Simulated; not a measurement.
## Nudged elastic band run: AlH$_{3}$O$_{2}$

Input file:

```yaml
crystal:
  periodic: [false, false, false]
  atoms:
    - { symbol: O, position_ang: [-1.293141, -0.310542, -0.776624] }
    - { symbol: Al, position_ang: [0.266738, 0.304088, -0.415023] }
    - { symbol: O, position_ang: [1.12201, 0.064289, 1.052246] }
    - { symbol: H, position_ang: [-1.859595, -0.847315, -0.203086] }
    - { symbol: H, position_ang: [0.977046, 1.164804, -1.52962] }
    - { symbol: H, position_ang: [0.829042, -0.439223, 1.825908] }
basis:
  gaussian: { orbitals: def2-SVP }
hamiltonian:
  xc: pbe
  dispersion: d4
neb:
  order_check: false
  images: 9
  f_tol: 0.03
  max_iterations: 60
  final_atoms:
    - { symbol: O, position_ang: [-1.01013252, -0.57506939, -0.06506473] }
    - { symbol: Al, position_ang: [-0.71687307, 1.0994, -0.65163918] }
    - { symbol: O, position_ang: [1.0981305, 0.51223266, 0.41073517] }
    - { symbol: H, position_ang: [-1.83961255, -1.07862164, -0.10980495] }
    - { symbol: H, position_ang: [1.88775572, 0.34463993, -0.1415892] }
    - { symbol: H, position_ang: [0.62283191, -0.36648056, 0.5111639] }
  initial_path:
    images:
      - { positions_ang: [[-1.293141, -0.310542, -0.776624], [0.266738, 0.304088, -0.415023], [1.12201, 0.064289, 1.052246], [-1.859595, -0.847315, -0.203086], [0.977046, 1.164804, -1.52962], [0.829042, -0.439223, 1.825908]] }
      - { positions_ang: [[-1.32069034, -0.43843355, -0.72911485], [0.24839402, 0.2216269, -0.45709498], [1.07906601, 0.15900624, 1.0221691], [-1.89493061, -0.71183804, -0.30587965], [0.97460764, 1.10012725, -1.2896933], [0.95565328, -0.3943878, 1.71341468]] }
      - { positions_ang: [[-1.34823967, -0.56632509, -0.68160569], [0.23005004, 0.13916579, -0.49916695], [1.03612201, 0.25372348, 0.9920922], [-1.93026622, -0.57636108, -0.40867331], [0.97216928, 1.03545051, -1.04976661], [1.08226456, -0.3495526, 1.60092136]] }
      - { positions_ang: [[-1.37578901, -0.69421664, -0.63409654], [0.21170606, 0.05670469, -0.54123893], [0.99317802, 0.34844071, 0.96201531], [-1.96560183, -0.44088412, -0.51146696], [0.96973091, 0.97077376, -0.80983991], [1.20887584, -0.30471741, 1.48842803]] }
      - { positions_ang: [[-1.40333834, -0.82210818, -0.58658739], [0.19336208, -0.02575642, -0.5833109], [0.95023403, 0.44315795, 0.93193841], [-2.00093744, -0.30540716, -0.61426062], [0.96729255, 0.90609701, -0.56991321], [1.33548712, -0.25988221, 1.37593471]] }
      - { positions_ang: [[-1.43088768, -0.94999973, -0.53907823], [0.1750181, -0.10821752, -0.62538288], [0.90729004, 0.53787519, 0.90186151], [-2.03627305, -0.1699302, -0.71705427], [0.96485419, 0.84142026, -0.32998651], [1.4620984, -0.21504701, 1.26344139]] }
      - { positions_ang: [[-1.34673664, -0.87501366, -0.44427553], [-0.00336014, 0.13330598, -0.63063414], [0.94545813, 0.53274668, 0.80363624], [-1.99694095, -0.35166849, -0.59560441], [1.1494345, 0.7420642, -0.29230705], [1.2942451, -0.24533372, 1.11298589]] }
      - { positions_ang: [[-1.26258561, -0.80002759, -0.34947283], [-0.18173837, 0.37482949, -0.6358854], [0.98362622, 0.52761818, 0.70541097], [-1.95760885, -0.53340677, -0.47415454], [1.3340148, 0.64270813, -0.25462759], [1.12639181, -0.27562043, 0.96253039]] }
      - { positions_ang: [[-1.17843458, -0.72504152, -0.25467013], [-0.3601166, 0.61635299, -0.64113666], [1.02179432, 0.52248967, 0.60718571], [-1.91827675, -0.71514506, -0.35270468], [1.51859511, 0.54335206, -0.21694813], [0.95853851, -0.30590714, 0.81207489]] }
      - { positions_ang: [[-1.09428355, -0.65005545, -0.15986743], [-0.53849483, 0.85787649, -0.64638792], [1.05996241, 0.51736117, 0.50896044], [-1.87894465, -0.89688335, -0.23125481], [1.70317542, 0.443996, -0.17926866], [0.79068521, -0.33619385, 0.66161939]] }
      - { positions_ang: [[-1.01013252, -0.57506939, -0.06506473], [-0.71687307, 1.0994, -0.65163918], [1.0981305, 0.51223266, 0.41073517], [-1.83961255, -1.07862164, -0.10980495], [1.88775572, 0.34463993, -0.1415892], [0.62283191, -0.36648056, 0.5111639]] }
```

Launched with:

```bash
$ dft run input.yaml --threads 1 --pin off --max-ram 2048MiB --backend cpu --events-out ev --progress --plain --runs-dir out
```

Output, in part (warnings, iteration lines, the closing report on the highest movable image, with atoms numbered from 0):

```
NEB end point (image 0): max|allowed force component| = 2.462e-3 eV/Å (the criterion of neb.relax_end_points is 1.000e-2)
NEB end point (image 10): max|allowed force component| = 1.826e-2 eV/Å (the criterion of neb.relax_end_points is 1.000e-2)
NEB iter   1: max|band force component| = 5.570e1 eV/Å  barrier→ = 9.2486 eV  barrier← = 7.9348 eV  Δτ_max = 0.1976 Å  (275 SCF iters)
NEB iter   2: max|band force component| = 3.716e0 eV/Å  barrier→ = 3.4499 eV  barrier← = 2.1361 eV  Δτ_max = 0.1949 Å  (293 SCF iters)
NEB iter   3: max|band force component| = 2.206e0 eV/Å  barrier→ = 2.8847 eV  barrier← = 1.5710 eV  Δτ_max = 0.2000 Å  (283 SCF iters)
NEB iter   4: max|band force component| = 1.114e0 eV/Å  barrier→ = 2.6485 eV  barrier← = 1.3347 eV  Δτ_max = 0.2000 Å  (276 SCF iters)
NEB iter   5: max|band force component| = 4.783e0 eV/Å  barrier→ = 2.3029 eV  barrier← = 0.9891 eV  Δτ_max = 0.1023 Å  (279 SCF iters)
NEB iter   6: max|band force component| = 3.278e0 eV/Å  barrier→ = 2.2301 eV  barrier← = 0.9163 eV  Δτ_max = 0.0507 Å  (255 SCF iters)
NEB iter   7: max|band force component| = 1.257e0 eV/Å  barrier→ = 2.1503 eV  barrier← = 0.8365 eV  Δτ_max = 0.1004 Å  (243 SCF iters)
NEB iter   8: max|band force component| = 5.934e-1 eV/Å  barrier→ = 2.1196 eV  barrier← = 0.8058 eV  Δτ_max = 0.1992 Å  (248 SCF iters)
NEB iter   9: max|band force component| = 1.123e0 eV/Å  barrier→ = 2.1886 eV  barrier← = 0.8748 eV  CI = image 6  Δτ_max = 0.2000 Å  (277 SCF iters)
NEB iter  10: max|band force component| = 2.155e0 eV/Å  barrier→ = 2.2955 eV  barrier← = 0.9817 eV  CI = image 6  Δτ_max = 0.0999 Å  (269 SCF iters)
NEB iter  11: max|band force component| = 1.275e0 eV/Å  barrier→ = 2.3151 eV  barrier← = 1.0013 eV  CI = image 6  Δτ_max = 0.2000 Å  (241 SCF iters)
NEB iter  12: max|band force component| = 1.353e0 eV/Å  barrier→ = 2.5240 eV  barrier← = 1.2102 eV  CI = image 6  Δτ_max = 0.2000 Å  (252 SCF iters)
NEB iter  13: max|band force component| = 1.287e0 eV/Å  barrier→ = 2.6844 eV  barrier← = 1.3706 eV  CI = image 6  Δτ_max = 0.0993 Å  (259 SCF iters)
NEB iter  14: max|band force component| = 9.020e-1 eV/Å  barrier→ = 2.6090 eV  barrier← = 1.2952 eV  CI = image 6  Δτ_max = 0.1002 Å  (244 SCF iters)
NEB iter  15: max|band force component| = 1.753e-1 eV/Å  barrier→ = 2.5824 eV  barrier← = 1.2686 eV  CI = image 6  Δτ_max = 0.1675 Å  (243 SCF iters)
NEB iter  16: max|band force component| = 2.213e-1 eV/Å  barrier→ = 2.5789 eV  barrier← = 1.2651 eV  CI = image 6  Δτ_max = 0.0847 Å  (253 SCF iters)
NEB iter  17: max|band force component| = 2.154e-1 eV/Å  barrier→ = 2.5777 eV  barrier← = 1.2639 eV  CI = image 6  Δτ_max = 0.0842 Å  (240 SCF iters)
NEB iter  18: max|band force component| = 1.555e-1 eV/Å  barrier→ = 2.5771 eV  barrier← = 1.2633 eV  CI = image 6  Δτ_max = 0.0841 Å  (236 SCF iters)
NEB iter  19: max|band force component| = 2.158e-1 eV/Å  barrier→ = 2.5770 eV  barrier← = 1.2632 eV  CI = image 6  Δτ_max = 0.0220 Å  (233 SCF iters)
NEB iter  20: max|band force component| = 1.972e-1 eV/Å  barrier→ = 2.5770 eV  barrier← = 1.2632 eV  CI = image 6  Δτ_max = 0.0356 Å  (223 SCF iters)
NEB iter  21: max|band force component| = 9.678e-2 eV/Å  barrier→ = 2.5770 eV  barrier← = 1.2632 eV  CI = image 6  Δτ_max = 0.0105 Å  (212 SCF iters)
NEB iter  22: max|band force component| = 6.898e-2 eV/Å  barrier→ = 2.5770 eV  barrier← = 1.2632 eV  CI = image 6  Δτ_max = 0.0113 Å  (200 SCF iters)
NEB iter  23: max|band force component| = 5.102e-2 eV/Å  barrier→ = 2.5770 eV  barrier← = 1.2632 eV  CI = image 6  Δτ_max = 0.0106 Å  (205 SCF iters)
NEB iter  24: max|band force component| = 2.927e-2 eV/Å  barrier→ = 2.5769 eV  barrier← = 1.2632 eV  CI = image 6  Δτ_max = 0.0000 Å  (440 SCF iters)
Total energy: -10726.41130191 eV, -394.1883447226 hartree
Atom 0 at    -1.475456    -0.669332    -0.292379 Å, force    -0.000137    -0.000151    -0.000023 eV/Å
Atom 1 at    -0.228490     0.507037    -0.516585 Å, force     0.000255     0.000364     0.000832 eV/Å
Atom 2 at     1.039232     0.415589     0.838663 Å, force    -0.000707    -0.000781    -0.001351 eV/Å
Atom 3 at    -2.205385    -0.820122    -0.914445 Å, force     0.000060    -0.000023     0.000011 eV/Å
Atom 4 at     1.456037     0.890263    -0.394772 Å, force     0.000444     0.000345    -0.000212 eV/Å
Atom 5 at     1.456162    -0.387334     1.233319 Å, force     0.000085     0.000247     0.000744 eV/Å
Dipole moment:    -0.025188    -0.258720    -0.043634 e Å
```

The run converged. The profile has 2 maxima (images 1, 6) with wells between them (image 2): this band takes more than one step, which may be the mechanism or a detour left from its start path. A vibrational analysis at the climbing image gives one clearly imaginary mode, 1243i cm⁻¹: a first-order saddle point. The orbitals stay closed-shell, which can raise the energy where a bond breaks towards radicals; this wasn't checked here.

Final band (atoms are numbered from 1 in the order of the input):

| image | path coordinate (Å) | energy (kJ/mol) | Al2–H5 (Å) | O3–H5 (Å) |
| --- | --- | --- | --- | --- |
| 0 | 0.00 | 0.0 | 1.58 | 2.81 |
| 1 | 0.56 | 7.8 | 1.58 | 2.79 |
| 2 | 1.12 | 1.0 | 1.59 | 2.83 |
| 3 | 1.67 | 7.5 | 1.58 | 2.72 |
| 4 | 2.23 | 44.8 | 1.58 | 2.52 |
| 5 | 2.79 | 153.0 | 1.60 | 1.97 |
| 6 | 3.35 | 248.6 | 1.73 | 1.39 |
| 7 | 3.90 | 165.0 | 2.18 | 1.00 |
| 8 | 4.45 | 142.6 | 2.58 | 0.98 |
| 9 | 5.01 | 132.9 | 2.72 | 0.98 |
| 10 | 5.56 | 126.8 | 2.76 | 0.98 |

Run time: 4.8 min on 1 CPU thread of a shared host.
